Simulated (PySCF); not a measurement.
# What builds the electron affinity along group 16

Calculated with PySCF 2.14 from differences of total energies of unrestricted determinants, without spin-orbit coupling. Each column adds one step, in eV (sums use unrounded values): valence MP2, valence CCSD, valence triples, then the next inner shell at CCSD(T) (S 2s 2p, Se 3s 3p 3d, Te 4s 4p 4d, Po 5s 5p 5d). References (photodetachment measurements) marked * lie between the lowest fine-structure levels; the others compare directly ((s) semi-empirical, (t) theoretical).

| element | UHF | + MP2 | + CCSD | + (T) | + inner shell | sum | reference |
| --- | --- | --- | --- | --- | --- | --- | --- |
| S [Ne] 3s2 3p5 → [Ne] 3s2 3p4 (def2-TZVPPD, non-relativistic) | 0.884 | 1.000 | -0.068 | 0.073 | 0.000 | 1.890 | 2.077 * |
| Se [Ar] 3d10 4s2 4p5 → [Ar] 3d10 4s2 4p4 (def2-TZVPPD, non-relativistic) | 0.982 | 0.861 | -0.020 | 0.060 | 0.010 | 1.893 | 2.021 * |
| Te [Kr] 4d10 5s2 5p5 → [Kr] 4d10 5s2 5p4 (def2-TZVPPD with the def2 core potential (28 electrons), ECP) | 1.054 | 0.740 | 0.004 | 0.051 | 0.019 | 1.869 | 1.971 * |
| Po [Xe] 4f14 5d10 6s2 6p5 → [Xe] 4f14 5d10 6s2 6p4 (def2-TZVPPD with the def2 core potential (60 electrons), ECP) | 0.914 | 0.734 | 0.021 | 0.053 | 0.034 | 1.755 | n/a |

What remains against the references is mostly basis incompleteness and, for starred values, spin-orbit coupling.

These are valence bases, so the inner-shell step is incomplete.
